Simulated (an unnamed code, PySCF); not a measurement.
Species: C2H2F2 (charge 0, singlet). 
Coordinates optimised at B3LYP-D3(BJ)/def2-TZVP (unnamed code):
```
C
C 1 1.3198
F 1 1.3452 2 120.22
F 2 1.3452 1 120.22 3 180.00
H 1 1.0806 2 125.33 4 0.00
H 2 1.0806 1 125.33 5 -180.00
```


Wanted: enthalpy of formation at 298 K (from the atomisation energy, B3LYP-D3(BJ)/def2-TZVP harmonic zero-point and thermal terms from PySCF, and the atoms' enthalpies of formation in the G2/97 table; no spin-orbit terms, and no core term in the frozen-core levels), in kcal/mol. Correlated levels leave the core frozen unless marked. Open shells are spin-unrestricted. No spin-orbit coupling. No relativistic terms. The coupled-cluster limit lacks core correlation, which all-electron functionals hold. CBS(X,Y): correlation extrapolated as X^-3; Hartree-Fock from the larger set. The bracket is a focal-point correction in the basis named.

```csv
level,program,enthalpy of formation at 298 K (kcal/mol),minus last row
PBE-D3(BJ)/def2-TZVPD,unnamed code + dftd3,-99.7,-26.3
revPBE-D4/def2-TZVPD,unnamed code + dftd4,-78.6,-5.2
PBE0/6-31G*,unnamed code,-78.6,-5.2
PBE0/def2-QZVPP,unnamed code,-77.5,-4.1
TPSSh/def2-TZVPD,PySCF,-72.3,1.1
M06-2X/def2-TZVPD,PySCF,-75.4,-2.0
CAM-B3LYP-D3(BJ)/def2-TZVPD,unnamed code + dftd3,-77.5,-4.1
LC-wPBE-D4/def2-TZVPD,unnamed code + dftd4,-78.4,-5.0
wB97X/def2-TZVPD,unnamed code,-73.4,0.0
SCS-MP2/6-31G,unnamed code,20.0,93.4
SCS-MP2/6-31G*,unnamed code,-35.6,37.8
CCSD/6-31G,unnamed code,29.1,102.5
CCSD(T)/aug-cc-pVTZ,unnamed code,-60.2,13.2
CCSD(T)/cc-pVTZ,unnamed code,-56.6,16.8
"RI-MP2/CBS(aug-cc-pVTZ,aug-cc-pVQZ)+[CCSD(T)-MP2]/aug-cc-pVTZ",unnamed code,-73.4,0.0
```
